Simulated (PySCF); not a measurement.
**XPS shifts beside NMR shieldings**

Species: 1-chloro-2-methylpropene, C4H7Cl.
Atom-mapped SMILES: `[CH3:1][C:2]([CH3:3])=[CH:4][Cl:5]`

Binding energies: PySCF 2.14.0, delta-SCF UKS SCAN, pcX-2 on the ionised atom, pcseg-1 elsewhere, spin-free X2C. Shieldings: GIAO PBE0/pcSseg-1, non-relativistic, same geometry.

| atom | C 1s (eV) |
| --- | --- |
| C1 | 291.02 |
| C2 | 290.72 |
| C3 | 290.90 |
| C4 | 291.34 |

Problem. What are the absolute isotropic shieldings of these atoms?

Solution. 
```
atom                      environment  C 1s (eV)  isotropic shielding (ppm)
  C2  fully substituted alkene carbon     290.72                       41.9
  C3                   allylic carbon     290.90                      165.2
  C1                   allylic carbon     291.02                      159.5
  C4              vinylic C–Cl carbon     291.34                       59.6
```

Problem. Among the listed atoms, is the one with the highest binding energy also the least shielded?

Solution. No. The highest binding energy is at C4 (291.34 eV, shielding 59.6 ppm), the lowest shielding at C2 (41.9 ppm, 290.72 eV).

By binding energy: C2 < C3 < C1 < C4. By shielding: C2 < C4 < C1 < C3.

Geometry: PBE0-D3(BJ)/def2-SVP; no solvent, vibrations or thermal averaging.

Of two timed runs behind this (inputs of 12 atoms), the shorter took 13 s of wall time and the longer 52 s, on one thread of Intel Xeon Platinum 8375C. Of these: PBE0/pcSseg-1 NMR shielding, 13 s. The hosts were shared with other jobs.
